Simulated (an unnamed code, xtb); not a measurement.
# Two conformers of C2H3F2O+

We compare a, `O[C+](F)CF`, a singlet, with b, `O[C+](F)CF`, a singlet. Both are isolated ions in the gas phase, relaxed with r2SCAN-D4/def2-SVP.

a (Å):

```yaml
atoms:
  - { symbol: C, position_ang: [-0.0542, 0.6418, 0.2469] }
  - { symbol: C, position_ang: [0.8827, -0.1573, 1.0695] }
  - { symbol: F, position_ang: [0.4055, 1.6427, -0.3948] }
  - { symbol: F, position_ang: [0.2443, -1.1642, 1.6730] }
  - { symbol: O, position_ang: [-1.2726, 0.3560, 0.1714] }
  - { symbol: H, position_ang: [-1.8176, 0.9464, -0.4015] }
  - { symbol: H, position_ang: [1.3594, 0.5418, 1.7924] }
  - { symbol: H, position_ang: [1.6928, -0.5088, 0.3922] }
```

b (Å):

```csv
atom,x (Å),y (Å),z (Å)
C,-0.6360,0.3473,1.0939
C,0.6870,0.1683,0.4405
F,-0.6282,-0.2146,2.3081
F,1.6030,-0.4504,1.0603
O,0.9087,0.6201,-0.7134
H,-0.8437,1.4390,1.1314
H,-1.4016,-0.0999,0.4230
H,1.8133,0.4565,-1.0715
```

Task: Estimate E(b) − E(a) at the level CCSD(T)/def2-SVP + ΔMP2/def2-TZVPP.

Result: Too close to call at this level: CCSD(T)/def2-SVP + ΔMP2/def2-TZVPP gives E(b) − E(a) = +0.88 kcal/mol.

The same difference at several levels:

| level | geometry | E(b) − E(a) (kcal/mol) | departure from the last row (kcal/mol) | job, with rough time for the two |
| --- | --- | --- | --- | --- |
| r2SCAN-D4/def2-SVP | r2SCAN-D4/def2-SVP | +0.85 | −0.03 | optimisation, 73 s |
| HF/def2-SVP | r2SCAN-D4/def2-SVP | +0.45 | −0.43 | part of the CCSD(T) run |
| MP2/def2-SVP | r2SCAN-D4/def2-SVP | +0.93 | +0.05 | part of the CCSD(T) run |
| CCSD(T)/def2-SVP | r2SCAN-D4/def2-SVP | +0.81 | −0.07 | single point |
| CCSD(T)/def2-SVP + ΔMP2/def2-TZVPP | r2SCAN-D4/def2-SVP | +0.88 |  | single point, 29 s |

The largest departure from CCSD(T)/def2-SVP + ΔMP2/def2-TZVPP is that of HF/def2-SVP, 0.43 kcal/mol. Levels run at GFN2-xTB geometries aren't shown. The last row adds to CCSD(T) the change of the MP2 difference between the two basis sets, here +0.07 kcal/mol.

With harmonic frequencies from r2SCAN-D4/def2-SVP (ideal gas, rigid rotor, one conformer each, 298.15 K, 1 atm): the zero-point term adds −0.05 kcal/mol; ΔH is +0.87 and ΔG +0.69 kcal/mol.

The correlated steps freeze 5 core orbitals. Codes used: unnamed code; the last row on 1 thread of AMD EPYC (Zen 3) on a shared host.

Timing: 14 timed runs behind this (inputs of 8 atoms) took 0.35 s to 2.2 min of wall time each (median 5.4 s), on one thread of AMD EPYC (Zen 3). The machines were shared, and the unnamed code was a development build.
